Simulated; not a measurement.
C3H5FO can be A, `C=CC(O)F`, or B, `C/C(F)=C\O`.

Gas-phase electronic energies from the program, PBE0-D4/def2-TZVP geometries. CCSD(T)/CBS is the MP2 limit (def2-TZVPP, def2-QZVPP) plus CCSD(T) − MP2 in def2-TZVPP, frozen cores. DFT in def2-TZVPP. B3LYP here is the variant with VWN-RPA as its local correlation; programs differ in this. Each species was taken in one conformer, which may not be the lowest.

**Question.** Which is lower in electronic energy at CCSD(T)/CBS, and by how much? (Best estimate.)

**Answer.** The calculation gave: A, by 25.0 kJ/mol.

**Question.** Give E(B) − E(A) in kJ/mol with HF/def2-TZVPP, r2SCAN-D4, MP2/def2-TZVPP, B2PLYP, B3LYP-D4, CCSD/def2-TZVPP, B3LYP. (Estimate.)

**Answer.** Computed: HF/def2-TZVPP 32.4, r2SCAN-D4 15.1, MP2/def2-TZVPP 25.5, B2PLYP 20.9, B3LYP-D4 16.8, CCSD/def2-TZVPP 27.2, B3LYP 16.1. None reverses the order clearly.

Largest T1 diagnostic: 0.012.

In def2-TZVPP, CCSD(T) changes the Hartree–Fock value by −6.1 kJ/mol (the triples alone add −0.9 kJ/mol) and MP2 changes it by −7.0 kJ/mol. From PBE to PBE0 (25 % exact exchange), in def2-TZVPP and without D4, E(B) − E(A) moves by +4.8 kJ/mol.

Wall times of runs on species here (10 atoms): PBE0-D4/def2-TZVPP single point (2 runs), 1.5 to 1.6 s each; CCSD(T)/def2-TZVPP single point (2 runs), 76 to 85 s each. They ran on 4 threads of Arm Neoverse V2. The hosts were shared, and the program was a development build.
